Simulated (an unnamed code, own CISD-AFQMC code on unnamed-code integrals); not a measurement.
C4H6, SMILES `C#CCC` (charge 0, multiplicity 1).

Cartesian coordinates (Å):
SMILES: C#CCC
```xyz
10

C      2.1507    -0.7005     0.3783
C      1.1278    -0.3110    -0.1140
C     -0.1282     0.1632    -0.6811
C     -1.2426     0.2975     0.3651
H      3.0571    -1.0474     0.8094
H     -0.4437    -0.5242    -1.4715
H      0.0427     1.1289    -1.1658
H     -0.9564     1.0028     1.1456
H     -1.4466    -0.6636     0.8375
H     -2.1609     0.6542    -0.1035
```
Charge 0, multiplicity 1.

Frozen-core correlation energies in cc-pVDZ at a geometry from B3LYP-D3(BJ)/def2-TZVP, on an HF energy of -154.91163 Ha (<S^2> = 0.00). Wave-function levels are from the unnamed code, the walk from an own CISD-AFQMC code on the unnamed code integrals (time step 0.005/Ha, trial state from CCSD amplitudes, largest double 0.07).

```
level    correlation energy (mHa)
-------  ------------------------
MP2                        -538.3
CCSD                       -580.3
CCSD(T)                    -600.9
```

Question: What correlation energy does phaseless AFQMC give, and where does it lie among these levels?

Answer: -603.0 ± 0.4 mHa (one standard error). AFQMC minus each level: MP2 -64.7 mHa, CCSD -22.8 mHa, CCSD(T) -2.1 mHa.
